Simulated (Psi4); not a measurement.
# SO2 (sulfur dioxide): SCAN/cc-pV(Q+d)Z (density fitting, sweep point 6)

Aim: the energy change on altering one bond length of SO2 (sulfur dioxide) at SCAN/cc-pV(Q+d)Z (density fitting, sweep point 6), from 2 runs. 

Program for the calculation: Psi4 1.11.

**1. The structure to begin with**

SO2: 3 atoms, total charge 0, spin state singlet. SMILES: `O=S=O`. The coordinates come from a GFN2-xTB relaxation.

Bond lengths: O1–S2 1.434 Å, S2–O3 1.434 Å. Angles: O1–S2–O3 116.4°.

**2. The energy at SCAN/cc-pV(Q+d)Z (density fitting, sweep point 6)**

Contents of job.dat:

```
memory 1600 mb

molecule mol {
  0 1
  O     -0.970250     0.629650    -0.459050
  S      0.280030     0.371410     0.194090
  O      0.690220    -1.001060     0.264960
  units angstrom
  symmetry c1
}

set globals {
  basis                cc-pV(Q+d)Z
  puream               true
  scf_type             df
  dft_radial_points    99
  dft_spherical_points 590
}

energy('scan')
```

Run with:

```console
$ psi4 -i job.dat -o job.out -n 1
```

job.out:

```text
Psi4 1.11 release

   => Loading Basis Set <=

    Name: CC-PV(Q+D)Z
    Role: ORBITAL
    Keyword: BASIS

         ---------------------------------------------------------
                                   SCF
                              RKS Reference
                        1 Threads,   1525 MiB Core
         ---------------------------------------------------------

  ==> Geometry <==

    Molecular point group: c1
    Full point group: Cs

    Geometry (in Angstrom), charge = 0, multiplicity = 1:

       Center              X                  Y                   Z               Mass
    ------------   -----------------  -----------------  -----------------  -----------------
         O           -1.156221407735     0.539434723219     0.000000000000    15.994914619570
         S            0.254152468049     0.279963402829     0.000000000000    31.972071174400
         O            0.648198639819    -1.099050704573    -0.000000000000    15.994914619570

  Running in c1 symmetry.

  Rotational constants: A =      1.84443  B =      0.35483  C =      0.29758 [cm^-1]
  Rotational constants: A =  55294.63795  B =  10637.44743  C =   8921.20735 [MHz]
  Nuclear repulsion =  108.356578885425023

  Charge       = 0
  Multiplicity = 1
  Electrons    = 32
  Nalpha       = 16
  Nbeta        = 16

  ==> Algorithm <==

  SCF Algorithm Type is DF.
  DIIS enabled.
  MOM disabled.
  Fractional occupation disabled.
  Guess Type is SAD.
  Energy threshold   = 1.00e-06
  Density threshold  = 1.00e-06
  Integral threshold = 1.00e-12

  ==> Primary Basis <==

  Basis Set: CC-PV(Q+D)Z
    Blend: CC-PV(Q+D)Z
    Number of shells: 48
    Number of basis functions: 174
    Number of Cartesian functions: 220
    Spherical Harmonics?: true
    Max angular momentum: 4

  ==> DFT Potential <==

   => LibXC <=

    Version 7.1.2

   => Composite Functional: SCAN <=

    Deriv               =              1
    GGA                 =           TRUE
    Meta                =           TRUE

    Exchange Hybrid     =          FALSE
    MP2 Hybrid          =          FALSE

   => Exchange Functionals <=

    1.0000   XC_MGGA_X_SCAN

   => Correlation Functionals <=

    1.0000   XC_MGGA_C_SCAN

   => LibXC Density Thresholds  <==

    XC_MGGA_C_SCAN:  1.00E-15
    XC_MGGA_X_SCAN:  1.00E-15

   => Molecular Quadrature <=

    Radial Scheme          =       TREUTLER
    Pruning Scheme         =           NONE
    Nuclear Scheme         =       TREUTLER

    Blocking Scheme        =         OCTREE
    BS radius alpha        =              1
    Pruning alpha          =              1
    Radial Points          =             99
    Spherical Points       =            590
    Total Points           =         167814
    Total Blocks           =           1311
    Max Points             =            256
    Max Functions          =            174
    Weights Tolerance      =       1.00E-15

   => Loading Basis Set <=

    Name: (CC-PV(Q+D)Z AUX)
    Role: JKFIT
    Keyword: DF_BASIS_SCF

  ==> Integral Setup <==

  DFHelper Memory: AOs need 0.089 GiB; user supplied 0.089 GiB.
  SCF_SUBTYPE=INCORE selected. In-core MEM_DF algorithm will be used.
  Using in-core AOs.

  ==> MemDFJK: Density-Fitted J/K Matrices <==

    J tasked:                   Yes
    K tasked:                    No
    wK tasked:                   No
    Memory [MiB]:                91
    Algorithm:                 Core
    Schwarz Cutoff:           1E-12
    Mask sparsity (%):       1.1626
    Fitting Condition:        1E-10

   => Auxiliary Basis Set <=

  Basis Set: (CC-PV(Q+D)Z AUX)
    Blend: CC-PVQZ-JKFIT
    Number of shells: 96
    Number of basis functions: 360
    Number of Cartesian functions: 475
    Spherical Harmonics?: true
    Max angular momentum: 5

  Cached 50.0% of DFT collocation blocks in 0.806 [GiB].

  Minimum eigenvalue in the overlap matrix is 4.9282326242E-04.
  Reciprocal condition number of the overlap matrix is 9.2057053512E-05.
    Using symmetric orthogonalization.

  ==> Pre-Iterations <==

  SCF Guess: Superposition of Atomic Densities via on-the-fly atomic UHF (no occupation information).

   -------------------------
    Irrep   Nso     Nmo
   -------------------------
     A        174     174
   -------------------------
    Total     174     174
   -------------------------

  ==> Iterations <==

                           Total Energy        Delta E     RMS |[F,P]|

   @DF-RKS iter SAD:  -548.66033888648269   -5.48660e+02   0.00000e+00
   @DF-RKS iter   1:  -548.42786186790522    2.32477e-01   5.22629e-03 DIIS/ADIIS
   @DF-RKS iter   2:  -547.15378006498020    1.27408e+00   1.12918e-02 DIIS/ADIIS
   @DF-RKS iter   3:  -548.70347446196661   -1.54969e+00   8.62359e-04 DIIS/ADIIS
   @DF-RKS iter   4:  -548.71058750652151   -7.11304e-03   3.01875e-04 DIIS/ADIIS
   @DF-RKS iter   5:  -548.71173487372562   -1.14737e-03   5.81353e-05 DIIS
   @DF-RKS iter   6:  -548.71170713713786    2.77366e-05   7.54960e-05 DIIS
   @DF-RKS iter   7:  -548.71177160702655   -6.44699e-05   1.87464e-05 DIIS
   @DF-RKS iter   8:  -548.71177566454674   -4.05752e-06   1.06359e-06 DIIS
   @DF-RKS iter   9:  -548.71177567619952   -1.16528e-08   1.86451e-07 DIIS
  Energy and wave function converged.

  ==> Post-Iterations <==

   Electrons on quadrature grid:
      Ntotal   =   31.9999999651 ; deviation = -3.491e-08

    Orbital Energies [Eh]
    ---------------------

    Doubly Occupied:

       1A    -88.727003     2A    -19.001879     3A    -19.001859
       4A     -8.017501     5A     -5.965001     6A     -5.961829
       7A     -5.958184     8A     -1.114066     9A     -1.022020
      10A     -0.604757    11A     -0.468779    12A     -0.461279
      13A     -0.460721    14A     -0.353855    15A     -0.328555
      16A     -0.310385

    Virtual:

      17A     -0.162346    18A      0.016795    19A      0.037127
      20A      0.168700    21A      0.177965    22A      0.206194
      23A      0.218963    24A      0.247002    25A      0.288841
      26A      0.319296    27A      0.368918    28A      0.385725
      29A      0.456777    30A      0.475352    31A      0.522900
      32A      0.543774    33A      0.546619    34A      0.639016
      35A      0.815788    36A      0.840225    37A      0.853100
      38A      0.869147    39A      0.896911    40A      0.900743
      41A      0.943938    42A      0.977201    43A      1.018984
      44A      1.057729    45A      1.077940    46A      1.113018
      47A      1.166671    48A      1.186095    49A      1.245113
      50A      1.245768    51A      1.290725    52A      1.336791
      53A      1.451770    54A      1.497202    55A      1.512354
      56A      1.551666    57A      1.667038    58A      1.684863
      59A      1.743403    60A      1.749755    61A      1.886775
      62A      2.118264    63A      2.415041    64A      2.442413
      65A      2.450323    66A      2.547650    67A      2.574617
      68A      2.625360    69A      2.666622    70A      2.673885
      71A      2.770427    72A      2.796319    73A      2.804721
      74A      2.813963    75A      2.816477    76A      2.898026
      77A      2.932551    78A      3.026297    79A      3.074746
      80A      3.090493    81A      3.093787    82A      3.186682
      83A      3.203356    84A      3.236189    85A      3.250860
      86A      3.362555    87A      3.382950    88A      3.401253
      89A      3.460643    90A      3.542217    91A      3.553110
      92A      3.627250    93A      3.635355    94A      3.737414
      95A      3.859977    96A      3.882776    97A      3.896525
      98A      3.910634    99A      3.932832   100A      4.088434
     101A      4.102017   102A      4.124017   103A      4.311279
     104A      4.339727   105A      4.392953   106A      4.497598
     107A      4.503400   108A      4.545743   109A      4.551843
     110A      4.678172   111A      4.764263   112A      4.924719
     113A      5.061642   114A      5.304266   115A      5.376406
     116A      5.678615   117A      6.925140   118A      7.643534
     119A      8.409245   120A      8.413410   121A      8.480436
     122A      8.573818   123A      8.747120   124A      9.094342
     125A      9.094820   126A      9.106964   127A      9.107082
     128A      9.110765   129A      9.113500   130A      9.139610
     131A      9.178426   132A      9.255043   133A      9.342171
     134A      9.401165   135A      9.507207   136A      9.642811
     137A      9.714691   138A      9.726505   139A      9.744754
     140A      9.924644   141A     10.063412   142A     10.074591
     143A     10.106667   144A     10.115173   145A     10.258112
     146A     10.788848   147A     10.804012   148A     11.144608
     149A     11.162701   150A     11.166074   151A     11.178295
     152A     11.375165   153A     11.428716   154A     11.452857
     155A     11.540513   156A     11.887004   157A     11.966025
     158A     12.010802   159A     12.044297   160A     12.096255
     161A     12.125263   162A     12.197173   163A     12.199932
     164A     12.249132   165A     12.309632   166A     12.441948
     167A     12.497527   168A     12.557753   169A     12.602609
     170A     13.231961   171A     13.686692   172A     20.224275
     173A     40.932248   174A     41.003978

    Final Occupation by Irrep:
              A
    DOCC [    16 ]
    NA   [    16 ]
    NB   [    16 ]

  @DF-RKS Final Energy:  -548.71177567619952

   => Energetics <=

    Nuclear Repulsion Energy =            108.3565788854250229
    One-Electron Energy =                -971.2142744888913057
    Two-Electron Energy =                 357.0361873289974710
    DFT Exchange-Correlation Energy =     -42.8902674017307390
    Empirical Dispersion Energy =           0.0000000000000000
    VV10 Nonlocal Energy =                  0.0000000000000000
    Total Energy =                       -548.7117756761995224

Computation Completed

Properties will be evaluated at   0.000000,   0.000000,   0.000000 [a0]

Properties computed using the SCF density matrix

 Multipole Moments:

 ------------------------------------------------------------------------------------
     Multipole            Electronic (a.u.)      Nuclear  (a.u.)        Total (a.u.)
 ------------------------------------------------------------------------------------

 L = 1.  Multiply by 2.5417464519 to convert [e a0] to [Debye]
 Dipole X            :          0.4450671            0.0042658            0.4493329
 Dipole Y            :          0.4905956            0.0046990            0.4952945
 Dipole Z            :         -0.0000000            0.0000000           -0.0000000
 Magnitude           :                                                    0.6687427

 ------------------------------------------------------------------------------------

	total time  =         17 seconds =       0.28 minutes

    Psi4 run time: 0:00:18.38
```

Wall time 20 s (1 thread of Intel Xeon 6975P-C (Granite Rapids), shared host); peak memory 1.2 GiB.

(Continued in part 2 of 2.)
